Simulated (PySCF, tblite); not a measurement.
# C₄H₆O: deprotonation, NMR shifts, part 3 of 4

tblite 0.8.0 and PySCF 2.14.0. Atoms count from 0. The steps go on from the part before.

## Step 18: Single point (C₄H₅O−, C=C=C(C)[O-]): wB97X-D3(BJ)/ma-def2-TZVP

Geometry: PBE0-D3(BJ)/ma-def2-SVP.

Job settings and geometry (Å):

```
{"job": {"kind": "sp", "xc": "wB97X", "basis": "ma-def2-TZVP", "d3": "d3bj", "grid": 2}, "charge": -1, "multiplicity": 1}
C     -1.916782    -0.189936     0.379355
C     -0.848114     0.389598    -0.157912
C      0.429944     0.854859     0.101950
C      1.553209    -0.147035    -0.191414
O      0.773771     2.016360     0.449055
H     -1.987319    -0.465075     1.453051
H     -2.826234    -0.424361    -0.201140
H      1.178273    -1.143921    -0.472402
H      2.184323    -0.230575     0.710575
H      2.193631     0.237465    -1.004026
```

The program printed:

```text
coarse grid: 8536 points
cycle   1  E = -230.6336410493  dE =  6.501e-01  |g| = 8.657e-01  |ddm| = 2.455e+00
cycle   2  E = -230.4952254581  dE =  1.384e-01  |g| = 1.284e+00  |ddm| = 7.215e+00
cycle   3  E = -230.7981883700  dE = -3.030e-01  |g| = 1.159e-01  |ddm| = 5.766e+00
cycle   4  E = -230.8011848489  dE = -2.996e-03  |g| = 5.728e-02  |ddm| = 4.743e-01
cycle   5  E = -230.8020798453  dE = -8.950e-04  |g| = 1.209e-02  |ddm| = 1.271e-01
cycle   6  E = -230.8021524782  dE = -7.263e-05  |g| = 5.359e-03  |ddm| = 7.175e-02
cycle   7  E = -230.8021727062  dE = -2.023e-05  |g| = 1.818e-03  |ddm| = 3.554e-02
cycle   8  E = -230.8021770826  dE = -4.376e-06  |g| = 8.454e-04  |ddm| = 1.809e-02
final grid: 82904 points
cycle   9  E = -230.7923967256  dE = -3.040e-05  |g| = 4.759e-03  |ddm| = 5.374e-02
cycle  10  E = -230.7923943608  dE =  2.365e-06  |g| = 6.111e-03  |ddm| = 9.166e-03
cycle  11  E = -230.7924007236  dE = -6.363e-06  |g| = 4.475e-04  |ddm| = 4.844e-03
cycle  12  E = -230.7924007748  dE = -5.121e-08  |g| = 2.007e-04  |ddm| = 1.140e-03
cycle  13  E = -230.7924007890  dE = -1.415e-08  |g| = 4.586e-05  |ddm| = 6.106e-04
cycle  14  E = -230.7924007914  dE = -2.450e-09  |g| = 2.873e-05  |ddm| = 4.048e-04
converged SCF energy = -230.7924007914
```

Run time: 5.9 s. Hardware: 1 thread of AMD EPYC 9R14, shared host; peak memory 0.66 GiB.

## Step 19: Single point (C₄H₅O−, C=C=C(C)[O-]): wB97X-D3(BJ)/ma-def2-TZVP in ethanol

Geometry: PBE0-D3(BJ)/ma-def2-SVP.

Settings changed since step 18:

```diff
@@ -1,2 +1,2 @@
-{"job": {"kind": "sp", "xc": "wB97X", "basis": "ma-def2-TZVP", "d3": "d3bj", "grid": 2}, "charge": -1, "multiplicity": 1}
+{"job": {"kind": "sp", "xc": "wB97X", "basis": "ma-def2-TZVP", "d3": "d3bj", "grid": 2, "solvent": "ethanol"}, "charge": -1, "multiplicity": 1}
 C     -1.916782    -0.189936     0.379355
```

The program printed:

```text
final grid: 82904 points
cycle   1  E = -230.8865425463  dE = -3.551e-03  |g| = 4.164e-02  |ddm| = 1.111e+00
cycle   2  E = -230.8869365929  dE = -3.940e-04  |g| = 3.640e-02  |ddm| = 3.946e-01
cycle   3  E = -230.8871977353  dE = -2.611e-04  |g| = 8.461e-03  |ddm| = 6.927e-02
cycle   4  E = -230.8872323086  dE = -3.457e-05  |g| = 4.672e-03  |ddm| = 9.664e-02
cycle   5  E = -230.8872417618  dE = -9.453e-06  |g| = 1.206e-03  |ddm| = 4.092e-02
cycle   6  E = -230.8872425449  dE = -7.830e-07  |g| = 4.583e-04  |ddm| = 5.758e-03
cycle   7  E = -230.8872427137  dE = -1.688e-07  |g| = 1.096e-04  |ddm| = 4.405e-03
cycle   8  E = -230.8872427317  dE = -1.807e-08  |g| = 3.374e-05  |ddm| = 2.093e-03
cycle   9  E = -230.8872427328  dE = -1.038e-09  |g| = 1.629e-05  |ddm| = 3.094e-04
converged SCF energy = -230.8872427328
```

Run time: 6 s. Hardware: 1 thread of AMD EPYC 9R14, shared host; peak memory 0.78 GiB.

## Step 20: Optimising the geometry with GFN2-xTB

This step treats C₄H₅O−, `[CH-]=CC(C)=O`.

Job settings and geometry (Å):

```
{"job": {"kind": "relax", "xc": "GFN2-xTB", "basis": "xTB"}, "charge": -1, "multiplicity": 1}
C     -2.011200    -0.058200     0.269600
C     -0.823300    -0.255400    -0.263600
C      0.426300     0.324800     0.381700
C      1.715900     0.019300    -0.309100
O      0.342200     1.035900     1.372600
H     -2.938200    -0.485900    -0.178900
H     -0.679800    -0.878200    -1.144500
H      1.877600    -1.078300    -0.310600
H      2.558600     0.472500     0.245500
H      1.694400     0.347000    -1.330000
```

The program printed:

```text
step      E/eV     max force
  0    -414.45766    4.030
  1    -414.75085    1.280
  2    -414.81591    0.882
  3    -414.85246    0.532
  4    -414.86701    0.332
  5    -414.87734    0.311
  6    -414.88545    0.251
  7    -414.89122    0.307
  8    -414.89671    0.227
  9    -414.90019    0.188
 10    -414.90348    0.180
 11    -414.90635    0.187
 12    -414.90879    0.163
 13    -414.91061    0.152
 14    -414.91201    0.122
 15    -414.91340    0.106
 16    -414.91494    0.121
 17    -414.91633    0.118
 18    -414.91729    0.089
 19    -414.91780    0.073
 20    -414.91809    0.054
 21    -414.91833    0.044
 22    -414.91854    0.044
 23    -414.91869    0.034
 24    -414.91876    0.018
 25    -414.91879    0.015
 26    -414.91881    0.012
 27    -414.91882    0.011
 28    -414.91883    0.007
```

Along the way:

| step | energy from step 0 (eV) | largest force (eV/Å) |
| --- | --- | --- |
| 0 | 0.0000 | 4.0300 |
| 1 | -0.2932 | 1.2802 |
| 2 | -0.3582 | 0.8824 |
| 3 | -0.3948 | 0.5319 |
| 4 | -0.4094 | 0.3324 |
| 5 | -0.4197 | 0.3107 |
| 6 | -0.4278 | 0.2509 |
| 7 | -0.4336 | 0.3067 |
| 8 | -0.4391 | 0.2274 |
| 9 | -0.4425 | 0.1885 |
| 10 | -0.4458 | 0.1802 |
| 11 | -0.4487 | 0.1867 |
| 12 | -0.4511 | 0.1629 |
| 13 | -0.4530 | 0.1516 |
| 14 | -0.4544 | 0.1225 |
| 15 | -0.4557 | 0.1065 |
| 16 | -0.4573 | 0.1208 |
| 17 | -0.4587 | 0.1177 |
| 18 | -0.4596 | 0.0893 |
| 19 | -0.4601 | 0.0732 |
| 20 | -0.4604 | 0.0539 |
| 21 | -0.4607 | 0.0445 |
| 22 | -0.4609 | 0.0443 |
| 23 | -0.4610 | 0.0341 |
| 24 | -0.4611 | 0.0185 |
| 25 | -0.4611 | 0.0150 |
| 26 | -0.4612 | 0.0119 |
| 27 | -0.4612 | 0.0111 |
| 28 | -0.4612 | 0.0070 |

Distances of close pairs at the start and the end, largest changes first:

| bond | before (Å) | after (Å) | change (Å) |
| --- | --- | --- | --- |
| C1–C2 | 1.521 | 1.422 | -0.099 |
| C2–C3 | 1.495 | 1.550 | +0.055 |
| C0–C1 | 1.317 | 1.370 | +0.053 |
| C1–H6 | 1.088 | 1.119 | +0.031 |
| C0–H5 | 1.115 | 1.137 | +0.022 |
| C3–H7 | 1.109 | 1.090 | -0.019 |
| C3–H9 | 1.072 | 1.090 | +0.018 |
| C3–H8 | 1.106 | 1.090 | -0.016 |

The next job starts from the end point, and lists it.

## Step 21: Vibrational analysis with GFN2-xTB

Job settings and geometry (Å):

```
{"job": {"kind": "ir", "xc": "GFN2-xTB", "basis": "xTB"}, "charge": -1, "multiplicity": 1}
C     -2.067418    -0.019590     0.321034
C     -0.809450    -0.217270    -0.183040
C      0.353765     0.345760     0.410615
C      1.672434    -0.015873    -0.318537
O      0.432817     1.067052     1.409271
H     -2.820072    -0.572711    -0.326967
H     -0.566246    -0.827874    -1.089291
H      1.808701    -1.097625    -0.329946
H      2.519254     0.445989     0.189582
H      1.638668     0.335750    -1.350102
```

The program printed:

```text
mode    cm-1     km/mol
  1     105.7      0.31
  2     144.5      4.58
  3     264.3      1.15
  4     421.0      0.77
  5     437.8      0.24
  6     602.0     11.02
  7     644.9     10.33
  8     854.4     33.85
  9     912.3      0.43
 10     963.7     27.54
 11     976.5     20.63
 12    1141.4     79.86
 13    1194.1     86.68
 14    1348.5      6.47
 15    1368.0     12.30
 16    1451.4    145.05
 17    1493.8      5.29
 18    1498.6      0.21
 19    1664.8    556.58
 20    2425.7    730.44
 21    2568.1    595.93
 22    2982.8     82.81
 23    2989.9     66.95
 24    2995.8     63.33
ZPE 188.112  H(298)-E 205.842  G(298)-E 112.706 kJ/mol  S 312.38 J/(mol K)
```

The strongest bands and the atoms that carry them (share of the mass-weighted mode):

| cm⁻¹ | km/mol | atoms |
| --- | --- | --- |
| 1141 | 79.9 | C2 42 %, H5 33 % |
| 1194 | 86.7 | H6 29 %, H5 29 %, C1 14 % |
| 1451 | 145.1 | C1 60 %, C0 17 % |
| 1665 | 556.6 | C2 65 %, O4 29 % |
| 2426 | 730.4 | H5 70 %, H6 23 % |
| 2568 | 595.9 | H6 71 %, H5 22 % |
| 2983 | 82.8 | H9 47 %, H7 44 % |
| 2990 | 67.0 | H7 43 %, H9 40 %, H8 10 % |

## Step 22: Optimising the geometry at PBE0-D3(BJ)/ma-def2-SVP

This step treats C4H5O−, `[CH-]=CC(C)=O`.

Settings changed since step 21:

```diff
@@ -1,2 +1,2 @@
-{"job": {"kind": "ir", "xc": "GFN2-xTB", "basis": "xTB"}, "charge": -1, "multiplicity": 1}
+{"job": {"xc": "PBE0", "basis": "ma-def2-SVP", "d3": "d3bj", "grid": 1, "kind": "geom"}, "charge": -1, "multiplicity": 1}
 C     -2.067418    -0.019590     0.321034
```

The program printed:

```text
step   0  E = -230.16151716  max force = 0.032982
step   1  E = -230.16381616  max force = 0.003403
step   2  E = -230.16364769  max force = 0.004361
step   3  E = -230.16390092  max force = 0.001409
step   4  E = -230.16391170  max force = 0.001137
step   5  E = -230.16391724  max force = 0.000411
optimisation converged
```

Wall time 14 s (1 thread of AMD EPYC 9R14, shared host); peak memory 0.48 GiB.

The steps of the relaxation: (the energy doesn't fall at every step)

| step | energy from step 0 (eV) | largest force component (eV/Å) |
| --- | --- | --- |
| 0 | 0.0000 | 1.6960 |
| 1 | -0.0626 | 0.1750 |
| 2 | -0.0580 | 0.2243 |
| 3 | -0.0649 | 0.0725 |
| 4 | -0.0652 | 0.0585 |
| 5 | -0.0653 | 0.0211 |

Close pairs (by a distance rule), those that changed most:

| bond | before (Å) | after (Å) | change (Å) |
| --- | --- | --- | --- |
| C1–C2 | 1.422 | 1.469 | +0.047 |
| C0–H5 | 1.137 | 1.120 | -0.016 |
| C2–C3 | 1.550 | 1.535 | -0.015 |
| C3–H7 | 1.090 | 1.103 | +0.013 |
| C3–H9 | 1.090 | 1.102 | +0.012 |
| C2–O4 | 1.234 | 1.225 | -0.010 |
| C3–H8 | 1.090 | 1.099 | +0.009 |
| C1–H6 | 1.119 | 1.116 | -0.003 |

The next job starts from the end point, and lists it.

| at the end point | value |
| --- | --- |
| point group (found at 0.08 Å tolerance) | C1 |
| rotational constants (GHz, main isotopes) | 10.200, 4.039, 2.947 |

## Step 23: Harmonic vibrations (C₄H₅O−, [CH-]=CC(C)=O): PBE0-D3(BJ)/ma-def2-SVP

Job settings and geometry (Å):

```
{"job": {"xc": "PBE0", "basis": "ma-def2-SVP", "d3": "d3bj", "grid": 2, "kind": "hessian"}, "charge": -1, "multiplicity": 1}
C     -2.102895    -0.124365     0.342673
C     -0.836982    -0.224912    -0.172331
C      0.379914     0.297523     0.462630
C      1.672336     0.044202    -0.325038
O      0.468645     0.890052     1.530619
H     -2.788976    -0.625868    -0.387343
H     -0.602489    -0.723811    -1.142909
H      1.863900    -1.039684    -0.397970
H      2.518668     0.530319     0.180712
H      1.584652     0.423421    -1.356430
```

The program printed:

```text
coarse grid: 8536 points
cycle   1  E = -229.9550559464  dE =  4.777e-01  |g| = 8.177e-01  |ddm| = 3.865e+00
cycle   2  E = -229.2193979250  dE =  7.357e-01  |g| = 1.924e+00  |ddm| = 1.484e+02
cycle   3  E = -230.1116982910  dE = -8.923e-01  |g| = 2.079e-01  |ddm| = 1.450e+02
cycle   4  E = -230.1195032686  dE = -7.805e-03  |g| = 1.200e-01  |ddm| = 9.660e-01
cycle   5  E = -230.1228968055  dE = -3.394e-03  |g| = 3.753e-02  |ddm| = 6.723e-01
cycle   6  E = -230.1233040174  dE = -4.072e-04  |g| = 9.623e-03  |ddm| = 4.852e-01
cycle   7  E = -230.1233259097  dE = -2.189e-05  |g| = 3.783e-03  |ddm| = 1.206e-01
cycle   8  E = -230.1233293763  dE = -3.467e-06  |g| = 5.868e-04  |ddm| = 4.122e-02
final grid: 82904 points
cycle   9  E = -230.1639135555  dE = -4.074e-06  |g| = 9.919e-03  |ddm| = 1.482e-01
cycle  10  E = -230.1638524513  dE =  6.110e-05  |g| = 1.986e-02  |ddm| = 7.616e-02
cycle  11  E = -230.1639342665  dE = -8.182e-05  |g| = 1.502e-03  |ddm| = 3.751e-02
cycle  12  E = -230.1639348149  dE = -5.484e-07  |g| = 1.241e-04  |ddm| = 7.316e-03
cycle  13  E = -230.1639348176  dE = -2.662e-09  |g| = 8.370e-05  |ddm| = 2.447e-03
cycle  14  E = -230.1639348195  dE = -1.916e-09  |g| = 2.325e-05  |ddm| = 2.967e-04
cycle  15  E = -230.1639348196  dE = -1.634e-10  |g| = 2.344e-06  |ddm| = 4.953e-04
cycle  16  E = -230.1639348196  dE = -4.604e-12  |g| = 9.964e-07  |ddm| = 1.100e-04
converged SCF energy = -230.1639348196

mode    cm-1
  1      56.8
  2     115.7
  3     288.0
  4     440.9
  5     478.0
  6     631.9
  7     679.5
  8     833.1
  9     939.2
 10     976.6
 11    1033.3
 12    1122.1
 13    1186.3
 14    1322.4
 15    1330.8
 16    1432.2
 17    1442.0
 18    1521.8
 19    1759.9
 20    2854.7
 21    2926.6
 22    3039.3
 23    3128.5
 24    3163.3
ZPE 195.607  H(298)-E 213.416  G(298)-E 119.857 kJ/mol  S 313.80 J/(mol K)
```

It took 85 s on 1 thread of AMD EPYC 9R14, shared host; peak memory 1.7 GiB.

Zero-point energy 195.61 kJ/mol (xTB gave 188.11).

## Step 24: Single point (C4H5O−, [CH-]=CC(C)=O): wB97X-D3(BJ)/ma-def2-TZVP

Geometry: PBE0-D3(BJ)/ma-def2-SVP.

Settings changed since step 23:

```diff
@@ -1,2 +1,2 @@
-{"job": {"xc": "PBE0", "basis": "ma-def2-SVP", "d3": "d3bj", "grid": 2, "kind": "hessian"}, "charge": -1, "multiplicity": 1}
+{"job": {"kind": "sp", "xc": "wB97X", "basis": "ma-def2-TZVP", "d3": "d3bj", "grid": 2}, "charge": -1, "multiplicity": 1}
 C     -2.102895    -0.124365     0.342673
```

The program printed:

```text
coarse grid: 8536 points
cycle   1  E = -230.6011268702  dE =  6.051e-01  |g| = 8.748e-01  |ddm| = 2.675e+00
cycle   2  E = -230.5026505296  dE =  9.848e-02  |g| = 1.236e+00  |ddm| = 2.210e+01
cycle   3  E = -230.7746798674  dE = -2.720e-01  |g| = 1.007e-01  |ddm| = 1.460e+01
cycle   4  E = -230.7771219075  dE = -2.442e-03  |g| = 4.623e-02  |ddm| = 1.355e+00
cycle   5  E = -230.7777272799  dE = -6.054e-04  |g| = 1.186e-02  |ddm| = 3.803e-01
cycle   6  E = -230.7777881220  dE = -6.084e-05  |g| = 5.117e-03  |ddm| = 2.694e-01
cycle   7  E = -230.7778029822  dE = -1.486e-05  |g| = 1.695e-03  |ddm| = 1.695e-01
cycle   8  E = -230.7778055009  dE = -2.519e-06  |g| = 5.902e-04  |ddm| = 1.484e-01
final grid: 82904 points
cycle   9  E = -230.7683873922  dE = -3.164e-05  |g| = 4.634e-03  |ddm| = 8.016e-02
cycle  10  E = -230.7683856267  dE =  1.765e-06  |g| = 5.793e-03  |ddm| = 6.033e-02
cycle  11  E = -230.7683912877  dE = -5.661e-06  |g| = 4.687e-04  |ddm| = 1.088e-02
cycle  12  E = -230.7683913434  dE = -5.573e-08  |g| = 2.204e-04  |ddm| = 1.409e-02
cycle  13  E = -230.7683913615  dE = -1.806e-08  |g| = 5.610e-05  |ddm| = 1.036e-02
cycle  14  E = -230.7683913644  dE = -2.975e-09  |g| = 3.092e-05  |ddm| = 5.174e-03
converged SCF energy = -230.7683913644
```

It took 5.9 s on 1 thread of AMD EPYC 9R14, shared host; peak memory 0.69 GiB.

## Step 25: Single point (C₄H₅O−, [CH-]=CC(C)=O): wB97X-D3(BJ)/ma-def2-TZVP in ethanol

Geometry: PBE0-D3(BJ)/ma-def2-SVP.

Settings changed since step 24:

```diff
@@ -1,2 +1,2 @@
-{"job": {"kind": "sp", "xc": "wB97X", "basis": "ma-def2-TZVP", "d3": "d3bj", "grid": 2}, "charge": -1, "multiplicity": 1}
+{"job": {"kind": "sp", "xc": "wB97X", "basis": "ma-def2-TZVP", "d3": "d3bj", "grid": 2, "solvent": "ethanol"}, "charge": -1, "multiplicity": 1}
 C     -2.102895    -0.124365     0.342673
```

The program printed:

```text
final grid: 82904 points
cycle   1  E = -230.8684935916  dE = -5.384e-03  |g| = 5.032e-02  |ddm| = 3.924e+00
cycle   2  E = -230.8691882345  dE = -6.946e-04  |g| = 4.414e-02  |ddm| = 5.842e-01
cycle   3  E = -230.8696199474  dE = -4.317e-04  |g| = 1.156e-02  |ddm| = 2.202e-01
cycle   4  E = -230.8696964297  dE = -7.648e-05  |g| = 6.241e-03  |ddm| = 1.836e-01
cycle   5  E = -230.8697191146  dE = -2.268e-05  |g| = 1.552e-03  |ddm| = 8.032e-02
cycle   6  E = -230.8697212711  dE = -2.157e-06  |g| = 8.666e-04  |ddm| = 1.680e-02
cycle   7  E = -230.8697219370  dE = -6.658e-07  |g| = 2.398e-04  |ddm| = 8.437e-03
cycle   8  E = -230.8697220260  dE = -8.900e-08  |g| = 9.274e-05  |ddm| = 3.360e-03
cycle   9  E = -230.8697220322  dE = -6.265e-09  |g| = 3.318e-05  |ddm| = 1.003e-03
converged SCF energy = -230.8697220322
```

Run time: 6.2 s. Hardware: 1 thread of AMD EPYC 9R14, shared host; peak memory 0.78 GiB.

## Step 26: Deprotonation: wB97X-D3(BJ)/ma-def2-TZVP

This step combines the energies above: geometries from PBE0-D3(BJ)/ma-def2-SVP, zero-point and thermal terms from PBE0-D3(BJ)/ma-def2-SVP.

Job settings and geometry (Å):

```
{"job": {"kind": "ac", "geom": {"xc": "PBE0", "basis": "ma-def2-SVP", "d3": "d3bj", "grid": 1}, "hess": 1, "level": {"xc": "wB97X", "basis": "ma-def2-TZVP", "d3": "d3bj", "solvents": ["ethanol"]}}, "charge": 0, "multiplicity": 1}
C     -2.027453    -0.052081     0.274887
C     -0.812541    -0.264045    -0.240612
C      0.408842     0.332403     0.378530
C      1.718361     0.004637    -0.288480
O      0.345424     1.039747     1.361220
H     -2.136018     0.570399     1.168797
H     -2.927185    -0.484151    -0.170169
H     -0.680238    -0.884007    -1.133477
H      1.866137    -1.087266    -0.315633
H      2.549591     0.479356     0.246712
H      1.703750     0.349705    -1.335305
```

Output (the driver's rows laid out field by field):

```text
deprotonation site by site, wB97X-D3(BJ)/ma-def2-TZVP // PBE0-D3(BJ)/ma-def2-SVP

row 1
  formula                 C4H5O
  charge                  -1
  multiplicity            1
  smiles                  C=CC(=C)[O-]
  kept                    yes
  pieces                  1
  point_group             Cs
  atom                    3
  element                 C
  electronic              1569.39
  enthalpy                1538.34
  free_energy             1509.87
  solution                ethanol 1279.85
  share_gas               1.0
  share_solution          ethanol 1.0

row 2
  formula                 C4H5O
  charge                  -1
  multiplicity            1
  smiles                  C=C=C(C)[O-]
  kept                    yes
  pieces                  1
  point_group             C1
  atom                    1
  element                 C
  electronic              1635.04
  enthalpy                1603.01
  free_energy             1570.84
  solution                ethanol 1344.83
  share_gas               2.082e-11
  share_solution          ethanol 4.13e-12

row 3
  formula                 C4H5O
  charge                  -1
  multiplicity            1
  smiles                  [CH-]=CC(C)=O
  kept                    yes
  pieces                  1
  point_group             C1
  atom                    0
  element                 C
  electronic              1698.08
  enthalpy                1664.78
  free_energy             1632.34
  solution                ethanol 1389.29
  share_gas               3.501e-22
  share_solution          ethanol 6.713e-20
```

Run time: 7.5 min. Hardware: 1 thread of AMD EPYC 9R14, shared host; peak memory 0.78 GiB.

Energy needed to remove a proton (kJ/mol, gas phase, 298 K for the thermal columns):

| site | product | electronic | enthalpy | free energy |
| --- | --- | --- | --- | --- |
| C3 | C=CC(=C)[O-] | 1569.4 | 1538.3 | 1509.9 |
| C1 | C=C=C(C)[O-] | 1635.0 | 1603.0 | 1570.8 |
| C0 | [CH-]=CC(C)=O | 1698.1 | 1664.8 | 1632.3 |

Free energies in a continuum (kJ/mol, same sign; the bare proton is left unsolvated, so these are no solution acidities or basicities): ethanol: C3 1279.8, C1 1344.8, C0 1389.3.

(Continued in part 4 of 4.)
